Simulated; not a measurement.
A made-up structure of C₃N, doublet:

C1  (0.892, -0.782, 1.454)
C2  (0.319, -0.279, 0.521)
C3  (-0.879, 0.771, -1.435)
N4  (-0.331, 0.290, -0.540)
(Å)

It is relaxed with PBE-D4/def2-SVP and then PBE0-D4/def2-TZVP. Atoms count as bonded within 1.22 times the sum of their covalent radii (H–H: 0.88 Å). The end point is not checked to be a true minimum.

(1) Does its bonding change? (A judgement: the text doesn't fix the answer.)

## Answers

(1) The calculation gives: No: no bond forms or breaks.

Where it ends: The first stage lowers the energy by 0.34 eV in 10 steps. It ends as C₃N ([C][C][N][C]):
C1  (0.916, -0.852, 1.395)
C2  (0.259, -0.155, 0.565)
C3  (-0.860, 0.727, -1.457)
N4  (-0.315, 0.280, -0.503)
(Å)

Labels in which every atom is bracketed show which atoms are joined, not bond orders.

For scale, one of the runs: PBE0-D4/def2-TZVP relaxation, 124 basis functions, launched by `dft run in.yaml --threads 2 --pin off --events-out ev --progress --plain --max-ram 4352MiB`. Hardware: 2 CPU threads of an Arm Neoverse N1, shared host. Wall time about 71 s.
